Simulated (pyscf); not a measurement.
## Four-centre exchange: `[SH2]` + `[CH2]=[CH2]` → `[CH2]=[CH][SH]` + `[H][H]`

Gas phase, singlet surface, charge 0. Bonds broken: S1–H2, C4–H6. Bonds formed: S1–C4, H2–H6. Optimised with ωB97X-D3(BJ)/def2-SVP in PySCF.

Transition state (Å):

```xyz
9

S      0.0578     0.1318    -1.5142
H      0.7595    -0.5302     0.0303
H      0.4853     1.3541    -1.1470
C     -0.6147    -0.2355     0.5805
C     -0.9600     0.7867     1.3850
H      0.6473    -0.7916     0.8921
H     -1.1874    -1.1553     0.4420
H     -1.9188     0.7125     1.9032
H     -0.3561     1.6875     1.5074
```

One imaginary mode, 2029i cm⁻¹; descent along it reached the two sides named.

| bond | change | reactant side (Å) | saddle | product side |
|---|---|---|---|---|
| S1–H2 | breaks | 1.357 | 1.821 | 3.0 |
| C4–H6 | breaks | 1.096 | 1.414 | 3.8 |
| S1–C4 | forms | 4.3 | 2.230 | 1.759 |
| H2–H6 | forms | 4.0 | 0.908 | 0.761 |

Electronic energies relative to the separated reactants (kcal/mol):

| level | barrier | reaction energy | reverse barrier |
|---|---|---|---|
| ωB97X-D3(BJ)/def2-TZVP | 103.8 | +12.5 | 91.2 |
| PBE/def2-TZVP | 85.9 | +11.3 | 74.6 |
| r²SCAN/def2-TZVP | 91.3 | +11.5 | 79.8 |
| B3LYP-D3(BJ)/def2-TZVP | 96.8 | +12.7 | 84.1 |
| PBE0-D3(BJ)/def2-TZVP | 93.7 | +12.3 | 81.4 |
| M06-2X/def2-TZVP | 100.7 | +12.2 | 88.6 |
| ωB97M-D3(BJ)/def2-TZVP | 102.5 | +14.2 | 88.3 |
| HF/def2-TZVP | 131.6 | +20.1 | 111.5 |

With ωB97M-D3(BJ)/def2-TZVP energies and thermal terms (ideal gas, 1 atm, RRHO with modes under 100 cm⁻¹ raised to 100, one conformer, R ln 2 for chiral ones without a mode under 150 cm⁻¹), in kcal/mol:

```tsv
T (K)	ΔH‡	ΔG‡	ΔH	ΔG
298	98.7	107.9	+11.5	+13.2
600	99.6	116.9	+12.7	+14.4
900	100.8	125.3	+13.7	+14.9
1200	102.0	133.3	+14.5	+15.2
```

The same reactants have a lower exit, to H₃C–CH₂–SH (barrier +50.8 kcal/mol at ωB97M-D3(BJ)/def2-TZVP, against +102.5 kcal/mol here). This is the saddle that the search found; another between the same sides may lie lower.
